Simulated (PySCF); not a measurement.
C$_{2}$H$_{7}$N, triplet, at the geometry of the source list (a higher spin typed on purpose: for a closed-shell molecule this is an excited state). Base run: DF-R2SCAN/6-311G** run with PySCF.

PySCF was given this input:
```python
from pyscf import gto, scf, dft

mol = gto.M(
    atom='''
C     1.049300    0.472900   -0.017100
C    -0.083400   -0.535900   -0.152700
N    -1.365900    0.145600   -0.054700
H     2.010300   -0.017200   -0.147700
H     0.939700    1.249600   -0.768300
H     1.025800    0.938200    0.966100
H     0.044500   -1.330700    0.603700
H    -0.041800   -1.005600   -1.139700
H    -2.128900   -0.517500   -0.138900
H    -1.449800    0.600600    0.849200
''',
    basis='6-311g**',
    charge=0,
    spin=2,
    verbose=4,
)

mf = dft.UKS(mol)
mf.xc = 'r2scan'
mf = mf.density_fit(auxbasis='def2-universal-jkfit')
mf.kernel()
```

Variants of this job, named by their change:

```json
[
 {"change": "base", "ΔE vs base (µEh)": "0.0", "grid points": "110800", "electrons on the grid": "26.00003"},
 {"change": "grids.atom_grid = (75, 302)", "ΔE vs base (µEh)": "-0.3", "grid points": "146008", "electrons on the grid": "26.00003"},
 {"change": "small_rho_cutoff = 0", "ΔE vs base (µEh)": "0.0", "grid points": "110800", "electrons on the grid": "26.00003"},
 {"change": "grids.prune = off", "ΔE vs base (µEh)": "-0.5", "grid points": "173656", "electrons on the grid": "26.00003"},
 {"change": "grids.level = 5", "ΔE vs base (µEh)": "-15.9", "grid points": "292856", "electrons on the grid": "26.00000"},
 {"change": "grids.atom_grid = (150, 974)", "ΔE vs base (µEh)": "-11.3", "grid points": "814800", "electrons on the grid": "26.00000"},
 {"change": "grids.level = 4", "ΔE vs base (µEh)": "-2.1", "grid points": "195048", "electrons on the grid": "26.00000"},
 {"change": "grids.radi_method = gauss_chebyshev", "ΔE vs base (µEh)": "-83.3", "grid points": "108600", "electrons on the grid": "26.00003"},
 {"change": "grids.prune = dft.gen_grid.sg1_prune", "ΔE vs base (µEh)": "11.4", "grid points": "49176", "electrons on the grid": "25.99992"},
 {"change": "grids.atom_grid = (99, 590)", "ΔE vs base (µEh)": "-17.4", "grid points": "325800", "electrons on the grid": "26.00000"},
 {"change": "grids.radi_method = mura_knowles", "ΔE vs base (µEh)": "-19.3", "grid points": "106480", "electrons on the grid": "26.00003"}
]
```

Open shells are given as the SCF converged; they aren't shown to be the lowest states, and a large step between rows can be another state.
